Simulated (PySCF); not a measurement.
A geometry optimisation, step by step.

Species: C5H8O.
Numbering: `[CH3:1][C@@H:2]([OH:3])[CH:4]1[CH:5]=[CH:6]1` (hydrogens: H7, H8, H9 on C1; H10 on C2; H11 on O3; H12 on C4; H13 on C5; H14 on C6)

Computed by this run: PySCF 2.14.0, PBE0-D3(BJ)/def2-SVP geometry optimisation, gas phase; density fitting, grid level 1; the optimiser is geomeTRIC in internal coordinates, started from a GFN2-xTB structure. The frame can shift and turn from step to step; on so coarse a grid that alone can change the energy by a few meV, and forces under 0.02 eV/Å are noise.

Step 0: E = -7346.1060 eV, largest atomic force 1.138 eV/Å
```
atom  x, y, z in Å  |  force x, y, z in eV/Å
C1     -1.731   -0.316    0.176    0.536   0.677  -0.024
C2     -0.535    0.640    0.191   -0.080  -0.446   0.502
O3     -0.308    1.161    1.482   -0.038  -0.008  -0.154
C4      0.707   -0.059   -0.360    0.127   0.339   0.566
C5      1.580   -0.873    0.549   -0.125   0.793  -0.567
C6      2.066    0.275    0.176   -0.902  -0.693  -0.044
H7     -1.944   -0.636   -0.840   -0.148  -0.232  -0.435
H8     -1.514   -1.194    0.782    0.074  -0.396   0.226
H9     -2.610    0.180    0.582   -0.382   0.170   0.156
H10    -0.761    1.518   -0.426   -0.026   0.142  -0.206
H11    -0.053    0.430    2.058    0.037  -0.003  -0.064
H12     0.598   -0.351   -1.403   -0.020  -0.173  -0.502
H13     1.671   -1.780    1.095    0.163  -0.826   0.508
H14     2.835    1.005    0.195    0.784   0.655   0.040
```

Step 1: E = -7346.1603 eV, largest atomic force 0.218 eV/Å
```
atom  x, y, z in Å  |  force x, y, z in eV/Å
C1     -1.753   -0.198    0.215   -0.039  -0.079  -0.028
C2     -0.560    0.742    0.161    0.025   0.163  -0.075
O3     -0.295    1.334    1.405   -0.013  -0.043   0.064
C4      0.676    0.045   -0.402   -0.035  -0.099  -0.136
C5      1.553   -0.799    0.476   -0.032  -0.122   0.153
C6      2.035    0.359    0.134    0.129   0.175  -0.014
H7     -2.004   -0.576   -0.790    0.002   0.004   0.045
H8     -1.532   -1.072    0.853   -0.005   0.040  -0.007
H9     -2.635    0.315    0.625    0.021   0.000  -0.006
H10    -0.805    1.586   -0.512    0.019  -0.066   0.023
H11     0.117    0.664    1.964    0.007   0.007  -0.004
H12     0.565   -0.237   -1.465   -0.005   0.031   0.072
H13     1.670   -1.737    1.019    0.003   0.074  -0.085
H14     2.843    1.090    0.165   -0.076  -0.085  -0.002
```

Step 2: E = -7346.1618 eV, largest atomic force 0.063 eV/Å
```
atom  x, y, z in Å  |  force x, y, z in eV/Å
C1     -1.752   -0.198    0.214   -0.015  -0.015  -0.014
C2     -0.558    0.743    0.158   -0.003   0.026  -0.012
O3     -0.293    1.328    1.406   -0.017  -0.013   0.002
C4      0.676    0.043   -0.405    0.007  -0.033  -0.008
C5      1.551   -0.797    0.478   -0.008   0.034   0.052
C6      2.032    0.362    0.134    0.014   0.000  -0.013
H7     -2.006   -0.580   -0.787    0.000  -0.004   0.004
H8     -1.530   -1.067    0.857    0.002   0.011   0.009
H9     -2.633    0.318    0.625   -0.001   0.003   0.000
H10    -0.803    1.585   -0.514    0.005   0.002   0.013
H11     0.121    0.656    1.961    0.008   0.002  -0.011
H12     0.567   -0.239   -1.467   -0.007   0.009   0.009
H13     1.669   -1.732    1.020    0.012  -0.013  -0.029
H14     2.837    1.092    0.167    0.004  -0.009  -0.001
```

Step 3: E = -7346.1621 eV, largest atomic force 0.076 eV/Å
```
atom  x, y, z in Å  |  force x, y, z in eV/Å
C1     -1.755   -0.198    0.213    0.006   0.013  -0.007
C2     -0.561    0.744    0.159    0.022  -0.035   0.030
O3     -0.300    1.327    1.409   -0.010   0.000   0.000
C4      0.676    0.044   -0.401    0.015  -0.009  -0.003
C5      1.555   -0.795    0.479   -0.031   0.066   0.024
C6      2.036    0.363    0.133   -0.052  -0.021  -0.006
H7     -2.006   -0.586   -0.786    0.002  -0.006  -0.010
H8     -1.533   -1.062    0.861    0.001  -0.004   0.011
H9     -2.636    0.319    0.619   -0.005   0.003  -0.001
H10    -0.803    1.585   -0.513    0.002   0.022  -0.003
H11     0.118    0.654    1.960    0.011   0.002  -0.002
H12     0.564   -0.236   -1.462   -0.003  -0.011  -0.026
H13     1.677   -1.733    1.016    0.013  -0.037  -0.005
H14     2.843    1.089    0.159    0.029   0.019  -0.001
```

Step 4: E = -7346.1625 eV, largest atomic force 0.043 eV/Å
```
atom  x, y, z in Å  |  force x, y, z in eV/Å
C1     -1.755   -0.199    0.212    0.010   0.023   0.002
C2     -0.561    0.743    0.159    0.001  -0.033   0.012
O3     -0.301    1.323    1.411   -0.007  -0.002  -0.005
C4      0.675    0.044   -0.402    0.013   0.008   0.012
C5      1.554   -0.792    0.482   -0.013   0.039   0.009
C6      2.035    0.365    0.132   -0.037  -0.022  -0.001
H7     -2.005   -0.590   -0.786    0.004  -0.004  -0.008
H8     -1.534   -1.061    0.864   -0.002  -0.007   0.006
H9     -2.637    0.320    0.616   -0.004  -0.001  -0.003
H10    -0.803    1.586   -0.511   -0.002   0.020  -0.006
H11     0.125    0.651    1.957    0.012   0.002   0.005
H12     0.564   -0.238   -1.462   -0.004  -0.014  -0.016
H13     1.679   -1.730    1.017    0.010  -0.025  -0.004
H14     2.843    1.091    0.156    0.019   0.014  -0.003
```

Step 5: E = -7346.1628 eV, largest atomic force 0.026 eV/Å
```
atom  x, y, z in Å  |  force x, y, z in eV/Å
C1     -1.758   -0.200    0.211    0.004   0.018   0.015
C2     -0.563    0.742    0.162   -0.013  -0.019   0.001
O3     -0.304    1.317    1.416   -0.003  -0.003  -0.002
C4      0.672    0.043   -0.399    0.006   0.025   0.000
C5      1.556   -0.787    0.486    0.000  -0.011   0.002
C6      2.031    0.370    0.130    0.008  -0.004   0.003
H7     -2.000   -0.596   -0.787    0.004   0.000  -0.001
H8     -1.541   -1.058    0.870   -0.004  -0.004  -0.005
H9     -2.642    0.321    0.607   -0.003  -0.005  -0.005
H10    -0.803    1.588   -0.506    0.001   0.002  -0.001
H11     0.139    0.650    1.955    0.006   0.003  -0.002
H12     0.560   -0.243   -1.459   -0.001  -0.007   0.005
H13     1.689   -1.728    1.015    0.001   0.006  -0.003
H14     2.841    1.096    0.148   -0.005  -0.001  -0.005
```

Step 6: E = -7346.1628 eV, largest atomic force 0.024 eV/Å
```
atom  x, y, z in Å  |  force x, y, z in eV/Å
C1     -1.759   -0.201    0.211    0.004   0.005   0.008
C2     -0.564    0.740    0.165   -0.006   0.006  -0.003
O3     -0.305    1.314    1.420   -0.004  -0.004   0.002
C4      0.672    0.044   -0.398   -0.005   0.010  -0.002
C5      1.557   -0.783    0.488    0.009  -0.019  -0.011
C6      2.031    0.373    0.128    0.008   0.004   0.009
H7     -1.997   -0.597   -0.789    0.000   0.001   0.000
H8     -1.545   -1.059    0.871   -0.001  -0.002  -0.005
H9     -2.646    0.319    0.602    0.000  -0.002  -0.003
H10    -0.805    1.588   -0.502    0.000  -0.002   0.000
H11     0.147    0.649    1.954    0.004   0.002  -0.002
H12     0.557   -0.245   -1.457   -0.001  -0.005   0.007
H13     1.693   -1.725    1.015   -0.001   0.008   0.002
H14     2.842    1.098    0.139   -0.008  -0.002  -0.003
```

**Question.** Summarise the path.

**Answer.** The energy falls by 0.0568 eV from step 0 to step 6; nine tenths of that is first reached at step 1. It falls at every step. The largest force goes from 1.138 to 0.024 eV/Å. Among the bonds C6–H14 changes most, from 1.061 to 1.087 Å; the atoms move by 0.068 Å rms after alignment.

**Question.** Follow the three bonds and two angles with the largest change from start to end.

**Answer.** 
| step | E above end (eV) | largest force (eV/Å) | C6–H14 (Å) | C5–H13 (Å) | C4–H12 (Å) | C4–C2–H10 (°) | C4–C5–H13 (°) |
| --- | --- | --- | --- | --- | --- | --- | --- |
| 0 | 0.0568 | 1.138 | 1.061 | 1.063 | 1.088 | 109.4 | 145.5 |
| 1 | 0.0025 | 0.218 | 1.090 | 1.091 | 1.106 | 107.7 | 146.9 |
| 2 | 0.0011 | 0.063 | 1.087 | 1.088 | 1.104 | 107.7 | 146.9 |
| 3 | 0.0007 | 0.076 | 1.086 | 1.087 | 1.103 | 107.7 | 146.9 |
| 4 | 0.0004 | 0.043 | 1.086 | 1.087 | 1.103 | 107.7 | 146.9 |
| 5 | 0.0000 | 0.026 | 1.087 | 1.088 | 1.104 | 107.7 | 146.8 |
| 6 | 0.0000 | 0.024 | 1.087 | 1.088 | 1.104 | 107.7 | 146.8 |

The cost below is that of the whole optimisation. Hardware: one thread, Arm Neoverse N1 (aarch64), shared host with 64 logical CPUs at a one-minute load of 58. Cost: 46 s, 0.55 GiB resident at most.
